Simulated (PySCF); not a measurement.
Constitutional and geometric isomers with formula C5H8. Isolated molecules, 0 K electronic values unless said otherwise. One relaxed conformer stands for each flexible species; it need not be the lowest. Strings in code marks are SMILES.

Method: PBE-D3(BJ)/def2-TZVP // B3LYP-D3(BJ)/def2-TZVP in PySCF. All candidates: neutral, multiplicity 1. Excitations are Tamm–Dancoff values on a coarser integration grid. The basis has no diffuse functions, so Rydberg states are missing or too high.

| Property | Value |
|---|---|
| S1 excitation (TDA) | 5.85 eV |
| T1 excitation (TDA) | 4.16 eV |
| HOMO–LUMO gap | 5.06 eV |

Problem. Name which member has these values.
A) `C[C@]12C[C@H]1C2`
B) `CCC1C=C1` (C–C–C–C torsion 147°)
C) `CC1(C)C=C1`
D) `C[C@@H]1C=CC1`

Solution. B, `CCC1C=C1` (C–C–C–C torsion 147°). The others give `C[C@@H]1C=CC1`: 6.71 eV, 4.40 eV, 5.42 eV; `CC1(C)C=C1`: 5.63 eV, 4.21 eV, 5.15 eV; `C[C@]12C[C@H]1C2`: 6.28 eV, 6.17 eV, 6.26 eV
